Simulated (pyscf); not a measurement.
PySCF, gas phase, ωB97X-D3(BJ)/def2-SVP geometries. Correlated levels are frozen-core, on RHF or UHF. ΔMP2 is the change of the MP2 total energy from the triple- to the quadruple-zeta basis.

For the elementary gas-phase step HO–Si:–OH [singlet] + ammonia (NH₃) -> O=SiH–OH + ammonia (NH₃) (singlet surface; H–O, H–N broken, H–Si, H–N formed), what barrier and reaction energy does CCSD(T)/def2-TZVPP + ΔMP2(QZVPP) give, measured from the separated reactants?

ΔE‡ = 1.43 eV, ΔE = +0.35 eV. Zero-point energy shifts the barrier by -0.02 eV. It is a concerted two-bond exchange, with an imaginary mode of 1209i cm⁻¹. On the reactant side the descent ends in a bound adduct, 0.42 eV under the separated species and 1.73 eV under the saddle at ωB97X-D3(BJ)/def2-TZVP. On the product side the descent ends in a complex, 0.23 eV under the separated species and 1.24 eV under the saddle at ωB97X-D3(BJ)/def2-TZVP. The products may also form a dative adduct at O=SiH–OH; it and routes through it were not searched. At ωB97X-D3(BJ)/def2-TZVP the barrier from the zero used here is 1.31 eV. The same reactants have a lower exit, to H₂O + H₂N–Si:–OH [singlet] (barrier +0.72 eV at ωB97M-D3(BJ)/def2-TZVP, against +1.41 eV here). This is the saddle that the search found; another between the same sides may lie lower. The CCSD(T) − MP2 part came from the unnamed code, without density fitting, on the same reference.
